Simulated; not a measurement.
## Strength of the C–H bond: C2H2 → C2H + H

Species: C2H2 (acetylene) `C#C`, singlet; C2H `[C]#C`, doublet; H atom, doublet. 

Shapes, held fixed at every level: PBE0-D4/def2-TZVP. Programs: an electronic-structure code. The zero-point and thermal change to 298 K, harmonic and unscaled (PBE0-D4/def2-TZVP), is -25.6 kJ/mol.

| level | kind | ΔH(298 K) (kJ/mol) | core time (sum over the molecules) |
| --- | --- | --- | --- |
| SPW92/def2-TZVPP | LDA | +604.5 | 1.9 s |
| PBE-D4/def2-TZVPP | GGA | +552.0 | 5.1 s |
| B3LYP-D4/def2-TZVPP | global hybrid | +563.1 | 3.6 s |
| PBE0-D4/def2-TZVPP | global hybrid | +551.0 | 2.3 s |
| r2SCAN0-D4/def2-TZVPP | global hybrid | +543.1 | 4.5 s |
| wB97X-V/def2-TZVPP | range-separated hybrid | +567.1 | 11 s |
| B2PLYP/def2-TZVPP | double hybrid | +562.0 | 3.9 s |

B2PLYP/def2-TZVPP gives ΔH(298 K) = +562.0 kJ/mol; the levels span +543.1 to +604.5. The median of the levels is +562.0. No measured value is set beside it here. Spin contamination: C2H (⟨S²⟩ up to 1.11). Open shells run unrestricted unless RO is named. Core time is wall time times threads, on shared x86 and Arm servers, and rough.

Timing: 23 timed runs behind this (inputs of 3 to 11 atoms) needed 0.2 to 6.5 s of wall time each (median 1.4 s), on 2 to 4 threads of Intel Xeon Platinum 8488C (where recorded). Some hosts were shared, so the times are rough. The program was a development build.
